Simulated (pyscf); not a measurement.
Thermochemistry of product channels of `[Cl][GeH3]` + `[GeH2]` [singlet] on the singlet surface, in kcal/mol, from ωB97M-D3(BJ)/def2-TZVP energies (ideal gas, 1 atm, RRHO with modes under 100 cm⁻¹ raised to 100, one conformer, R ln 2 for chiral ones without a mode under 150 cm⁻¹). Structures and frequencies: ωB97X-D3(BJ)/def2-SVP in PySCF.

| products | ΔE | ΔH(298 K) | ΔG(600 K) | ΔG(900 K) |
|---|---|---|---|---|
| `[Cl][GeH]=[GeH2]` + `[H][H]` | -0.1 | -0.6 | +1.4 | +1.5 |
| `[GeH2]=[GeH2]` + `[ClH]` | ? | +13.3 | +13.8 | +13.5 |

Task: What belongs in the gaps?

Result: 
- `[GeH2]=[GeH2]` + `[ClH]`, ΔE: +12.7

These are energies of the channels, which say nothing of barriers. Cl–GeH=GeH₂ lies 14.6 kcal/mol over its isomer Cl–Ge:–GeH₃ [singlet] (electronic energy, ωB97M-D3(BJ)/def2-TZVP). Cl–GeH=GeH₂ may be a fragile minimum: a first optimisation, from another start, lost the drawn bonds. H₂Ge=GeH₂ may be a fragile minimum: a first optimisation, from another start, lost the drawn bonds. Elements up to Kr have no core potential and no relativistic terms here.
